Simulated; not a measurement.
Final energies of AlCl in kcal/mol relative to the state "singlet", each level at its own relaxed geometry (unnamed code in def2-TZVP; correlated levels with the program's default frozen cores; open shells unrestricted; singlets unrestricted at r2SCANh, unrestricted at CAM-B3LYP, restricted at MP2, restricted at CCSD(T)). Multiplicity 5 is not shown (unconverged, doubtful, dissociated or too high). A few starts can't show that the lowest structure is among them.

The multiplicity alone is fixed; the levels may sit in different spatial states of the open shells.

CCSD(T) started from a stationary point reached with r2SCANh/def2-TZVP; MP2 started from a stationary point reached with r2SCANh/def2-TZVP, and so inherits that basin.

The structure taken as zero, at frozen-core CCSD(T)/def2-TZVP:

```xyz
2

Al    -0.6660    -0.5773    -0.6129
Cl     0.6660     0.5773     0.6129
```
Charge 0, spin multiplicity 1.

```tsv
state	ends at CCSD(T) as	r2SCANh	CAM-B3LYP	MP2	CCSD(T)
singlet	bonds of the start (C∞v)	0.0	0.0	0.0	0.0
triplet	bonds of the start (C∞v)	60.3	70.1	64.1	68.3
```
